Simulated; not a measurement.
Cubic perovskite KNbO3 (cubic high-temperature phase)

These are dielectric-dependent PBE hybrid (PAW) values and carry that method's errors.

Numerical settings: plane-wave cutoff 460 eV, 6×6×6 k mesh, Fermi–Dirac smearing 0.01 eV, no spin polarisation, scalar-relativistic PAW data made under PBE.

Cell: measured lattice: a = 4.020 Å, b = 4.020 Å, c = 4.020 Å, α = 90.00°, β = 90.00°, γ = 90.00°.

- band gap = 2.73 eV (on the SCF k mesh)
- smallest direct gap on the k points sampled = 3.41 eV

Note: held by symmetry at 0 K, a high-temperature phase can be a saddle point; cell and atoms aren't relaxed at this level (pressure -3.2 GPa).

Spin–orbit coupling is not included.

Computed values are for the static lattice.

The result took roughly 4 core-minutes.
